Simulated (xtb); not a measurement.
A geometry relaxed with GFN2-xTB in xtb, charge 0, multiplicity 1:

```xyz
3

O     -1.2822     0.0000     0.0000
C     -0.1282     0.0000     0.0000
S      1.4104     0.0000     0.0000
```

Task: Write the SMILES and the bond lengths and angles.

Result: `O=C=S`
Bonds (Å): O1–C2 1.154, C2–S3 1.539. Bond angles (°): O1–C2–S3 180.0.
